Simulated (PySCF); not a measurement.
# One shape, several levels: [SiH3]+ (SMILES [SiH3+])

We compute a comparison of 6 runs (PBE/6-31G*, PBE0/6-31G*, SVWN5/6-31G*, UPBE0/6-31G*, wB97X-V/6-31G*, UMP2/6-31G*) of [SiH3]+. Input form: a Python script.

The results are computed with PySCF 2.14.0.

1 further run of the same task is left out (set aside as unsound or not needed).

## 1. The structure to begin with

[SiH3]+ has 4 atoms, charge +1, and is taken as a singlet. SMILES: `[SiH3+]`. The Si1–H2 distance was set to 2.208 Å, away from the relaxed value. At this shape a bond of the SMILES string is far longer than usual.

Bond lengths: Si1–H3 1.472 Å, Si1–H4 1.472 Å. Angles: H3–Si1–H4 120.0°. A long bond or contact: Si1–H2 2.208 Å.

## 2. The energy at PBE/6-31G(d) (spherical functions) (run 1)

The input, input.py:

```python
from pyscf import gto, dft

mol = gto.M(
    atom=[
    ('Si', (-0.343454, -0.337704, -0.556507)),
    ('H', (0.686900, 0.675400, 1.113000)),
    ('H', (-0.461854, -1.804904, -0.566407)),
    ('H', (-0.911954, 0.453996, -1.659607)),
],
    basis='6-31g*',
    spin=0,
    max_memory=1860,
    verbose=4,
    charge=1,
)

mf = dft.RKS(mol)
mf.xc = 'pbe'
mf.grids.level = 5
mf.conv_tol = 1e-10
mf.kernel()
if not mf.converged:
    mf = mf.newton().run(mf.mo_coeff, mf.mo_occ)

e_tot = mf.e_tot
print('E(%s) = %.9f' % ('PBE', e_tot))
```

Launch:

```
OMP_NUM_THREADS=1 python input.py
```

Log:

```text
PySCF version 2.14.0

[... 71 lines left out ...]
converged SCF energy = -290.673408443998
E(PBE) = -290.673408444
```

It took 1.7 s on 1 thread of Arm Neoverse V2, shared host; peak memory 0.19 GiB.

## 3. The energy at PBE0/6-31G(d) (spherical functions) (run 2)

The input, input.xyz:

```xyz
4
H3Si
Si    -0.343454    -0.337704    -0.556507
H      0.686900     0.675400     1.113000
H     -0.461854    -1.804904    -0.566407
H     -0.911954     0.453996    -1.659607
```

The input, input.py:

```python
from pyscf import gto, dft

mol = gto.M(
    atom='input.xyz',
    charge=1,
    verbose=3,
    basis='6-31g*',
    spin=0,
    max_memory=1860,
)

mf = dft.RKS(mol)
mf.xc = 'pbe0'
mf.conv_tol = 1e-10
mf.grids.level = 5
mf.kernel()
if not mf.converged:
    mf = mf.newton().run(mf.mo_coeff, mf.mo_occ)

energy = mf.e_tot
print('E = %.10f Eh' % energy)
```

Launch:

```
OMP_NUM_THREADS=1 python input.py
```

Log:

```text
converged SCF energy = -290.699019125493
E = -290.6990191255 Eh
```

Wall time 1.7 s (1 thread of Arm Neoverse V2, shared host); peak memory 0.19 GiB.

Runs 3 to 4 aren't shown in full; the table further down has their settings and results.

## 4. The energy at wB97X-V/6-31G(d) (spherical functions) (run 5)

The input, job.py:

```python
from pyscf import gto, dft

mol = gto.M(
    atom='Si -0.343454 -0.337704 -0.556507; H 0.686900 0.675400 1.113000; H -0.461854 -1.804904 -0.566407; H -0.911954 0.453996 -1.659607',
    charge=1,
    spin=0,
    verbose=3,
    basis='6-31g*',
    max_memory=1860,
)

mf = dft.RKS(mol, xc='wb97x-v')
mf.nlcgrids.level = 1
mf.conv_tol = 1e-10
mf.grids.level = 5
mf.kernel()
if not mf.converged:
    mf = mf.newton().run(mf.mo_coeff, mf.mo_occ)

e_final = mf.e_tot
print(f'total energy: {e_final:.8f} hartree')
```

Launch:

```
OMP_NUM_THREADS=1 python job.py
```

Log:

```text
converged SCF energy = -290.776233353742
total energy: -290.77623335 hartree
```

Run time: 7.5 s. Hardware: 1 thread of Arm Neoverse V2, shared host; peak memory 0.19 GiB.

## 5. A single-point energy at UMP2/6-31G(d) (spherical functions) (run 6)

The input, job.py:

```python
from pyscf import gto, mp

mol = gto.M(
    atom='Si -0.343454 -0.337704 -0.556507; H 0.686900 0.675400 1.113000; H -0.461854 -1.804904 -0.566407; H -0.911954 0.453996 -1.659607',
    spin=0,
    charge=1,
    basis='6-31g*',
    max_memory=1860,
    verbose=3,
)

mf = mol.UHF()
mf.conv_tol = 1e-10
mf.kernel()
if not mf.converged:
    mf = mf.newton().run(mf.mo_coeff, mf.mo_occ)
for _ in range(3):
    mo, _, stable, _ = mf.stability(return_status=True)
    if stable:
        break
    mf.kernel(mf.make_rdm1(mo, mf.mo_occ))

pt = mp.MP2(mf, frozen=5).run()
etot = pt.e_tot
print('Final energy', etot)
```

Launch:

```
OMP_NUM_THREADS=1 python job.py
```

Log:

```text
converged SCF energy = -290.233620221115  <S^2> = 3.1938896e-12  2S+1 = 1
<class 'pyscf.scf.uhf.UHF'> wavefunction has an internal instability
converged SCF energy = -290.238945777292  <S^2> = 0.36729193  2S+1 = 1.5713586
<class 'pyscf.scf.uhf.UHF'> wavefunction is stable in the internal stability analysis
E(UMP2) = -290.297886204727  E_corr = -0.0589404274348208
E(SCS-UMP2) = -290.305167421504  E_corr = -0.0662216442122596
Final energy -290.29788620472686
```

Wall time 0.7 s (1 thread of Arm Neoverse V2, shared host); peak memory 0.12 GiB.

## 6. The series

```csv
run,level,follow instability,nlc grid,energy (Eh),HOMO energy (eV),LUMO energy (eV),HOMO–LUMO gap (eV),wall time
1,PBE/6-31G* (spherical functions),–,–,-290.673408,-14.42,-11.18,3.24,1.7 s
2,PBE0/6-31G* (spherical functions),–,–,-290.699019,-15.47,-10.17,5.30,1.7 s
3,SVWN5/6-31G* (spherical functions),–,–,-289.631817,-14.39,-11.35,3.04,1.3 s
4,UPBE0/6-31G* (spherical functions),yes,–,-290.699019,-15.47,-10.17,5.30,6.6 s
5,wB97X-V/6-31G* (spherical functions),–,1,-290.776233,-17.74,-7.89,9.85,7.5 s
6,UMP2/6-31G* (spherical functions),yes,–,-290.297886,-17.89,-6.89,11.00,0.7 s
```

## 7. Outcome

| quantity | value |
| --- | --- |
| run 6: total energy | -290.29789 Eh |
| run 6: HOMO energy (Hartree–Fock orbitals) | -17.89 eV |
| run 6: LUMO energy (Hartree–Fock orbitals) | -6.89 eV |
| run 6: HOMO–LUMO gap (Hartree–Fock orbitals) | 11.00 eV |
| run 6: correlation energy (5 core orbitals frozen) | -58.9 mEh |
| run 6: ⟨S²⟩ of the reference determinant | 0.367 |

What this shows: Over runs 1, 2, 3, 4, 5 the HOMO–LUMO gap runs from 3.04 eV (SVWN5/6-31G*) to 9.85 eV (wB97X-V/6-31G*). Totals of different functionals can't be ranked against each other. Spin contamination of the reference: run 6 ⟨S²⟩ = 0.37. All runs together took 19 s, the longest 7.5 s.
